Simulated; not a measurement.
Input file for the program: U-CCSD(T)/def2-TZVPP on SH, 2S+1 = 2, a spin state set in the input, which need not be the lowest, a point of a bond scan (R = 1.345 Å).

Input:
```yaml
crystal:
  periodic: [false, false, false]
  atoms:
    - {symbol: H, position_ang: [0.00000000, 0.00000000, 0.00000000]}
    - {symbol: S, position_ang: [0.00000000, 0.00000000, 1.34516400]}
basis:
  gaussian:
    orbitals: def2-TZVPP
magnetization: {spin_polarized: true, initial_magnetization: 1}
correlation: {method: ccsd_t, electrons: valence}
output: {orbitals: {seedname: ./end}}
```

It printed:

```
WARN dft: RAYON_NUM_THREADS=2 ignored (pool sized by the plan → 2); use --threads N
Functional definition: HF
integrals: 0.03 GiB planned
313 factors; integrals over basis functions are off by at most 1.3e-3 eV
mean field: 0.08 GiB planned
mean field evaluation 1: about -10832.4009 eV, gradient 6.8e0 eV
mean field evaluation 2: about -10832.4021 eV, gradient 6.8e0 eV
mean field evaluation 4: about -10832.8081 eV, gradient 9.7e-1 eV
mean field evaluation 8: about -10832.8183 eV, gradient 2.5e-3 eV
mean field evaluation 16: about -10832.8152 eV, gradient 2.8e-1 eV
mean field evaluation 32: about -10832.6430 eV, gradient 3.9e0 eV
mean field -10832.81825533 eV, -398.0987281354 hartree, gradient 2.6e-6 eV, S^2 0.763753; 2 other end points of the search recorded, 0 dependent functions left out
5 core orbitals not correlated
reference -10832.81825533 eV, -398.0987281354 hartree; 4, 3 occupied and 47, 48 virtual orbitals, 313 factors
second order -4.12496509 eV of doubles, -0.00000000 eV of singles
coupled cluster: 0.11 GiB planned
cycle   1  -4.62868455 eV  change   -5.0e-1 eV  update   4.8e-2
cycle   2  -4.79863796 eV  change   -1.7e-1 eV  update   1.7e-2
cycle   3  -4.80846613 eV  change   -9.8e-3 eV  update   4.3e-3
cycle   4  -4.80864602 eV  change   -1.8e-4 eV  update   1.2e-3
cycle   5  -4.80834499 eV  change    3.0e-4 eV  update   4.3e-4
cycle   6  -4.80843290 eV  change   -8.8e-5 eV  update   1.4e-4
cycle   7  -4.80845518 eV  change   -2.2e-5 eV  update   4.0e-5
cycle   8  -4.80845167 eV  change    3.5e-6 eV  update   1.3e-5
cycle   9  -4.80844999 eV  change    1.7e-6 eV  update   3.8e-6
perturbative correction -0.16981977 eV, -0.0062407614 hartree
Total energy: -10837.79652509 eV, -398.2816761747 hartree
```

The calculation finished and met its thresholds.

Cost: very roughly 1.4 core-seconds.
